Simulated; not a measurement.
SnS (Pnma, No. 62) was calculated with r²SCAN (PAW).

Numerical settings: plane-wave cutoff 560 eV, 8×8×4 k mesh (along the axes of the cell as run), Fermi–Dirac smearing 0.01 eV, scalar-relativistic PAW data made under PBE.

The cell is scaled about its equilibrium volume:

Shape and atoms are relaxed at each volume.

```json
[
 {"V (Å³/atom)": "24.518", "P (GPa)": "1.11", "direct gap at Γ (eV)": "1.747"},
 {"V (Å³/atom)": "25.029", "P (GPa)": "0.50", "direct gap at Γ (eV)": "1.762"},
 {"V (Å³/atom)": "25.540", "P (GPa)": "0.01", "direct gap at Γ (eV)": "1.774"},
 {"V (Å³/atom)": "26.051", "P (GPa)": "-0.41", "direct gap at Γ (eV)": "1.764"},
 {"V (Å³/atom)": "26.561", "P (GPa)": "-0.73", "direct gap at Γ (eV)": "1.765"}
]
```

The fundamental gap (1.17 eV at the equilibrium volume, with added k points) lies elsewhere than Γ–Γ.

Note: the relaxation could not lower the start's symmetry, so the cell can be a saddle point above a distorted one; the volume lies 5 % above that of the published cell; the bulk modulus comes from volumes at which shape and atoms were relaxed.

Spin–orbit coupling is not included.

The program is a quantum-chemistry and plane-wave code.
